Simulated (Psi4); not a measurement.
Noncovalent pair: CH4 (SMILES C) (first 5 atoms) with C2H4 (SMILES C=C); geometry from B3LYP-D3(BJ)/def2-TZVP, rigid monomers moved along the line of their centres of mass till C1···H10 is 5.35 Å.
(charge 0, multiplicity 1):
| atom | x (Å) | y (Å) | z (Å) |
|---|---|---|---|
| C | -0.0239 | 0.0088 | -0.1042 |
| H | -0.3670 | 1.0058 | -0.3776 |
| H | 0.8961 | 0.0877 | 0.4735 |
| H | -0.7879 | -0.4864 | 0.4934 |
| H | 0.1627 | -0.5701 | -1.0077 |
| C | 0.2669 | -0.6422 | 6.1477 |
| C | -0.1700 | 0.6063 | 6.0774 |
| H | 0.4437 | -1.1314 | 7.0980 |
| H | 0.4659 | -1.2258 | 5.2572 |
| H | -0.3461 | 1.0941 | 5.1267 |
| H | -0.3692 | 1.1908 | 6.9675 |

Calculation: SAPT0/jun-cc-pV(D+d)Z run with Psi4.

### Question
Give the four SAPT terms and the total, and say what mostly holds the pair together.

### Answer
electrostatics -0.01, exchange 0.00, induction 0.00, dispersion -0.04, total -0.05 kcal/mol; the largest attraction is dispersion.
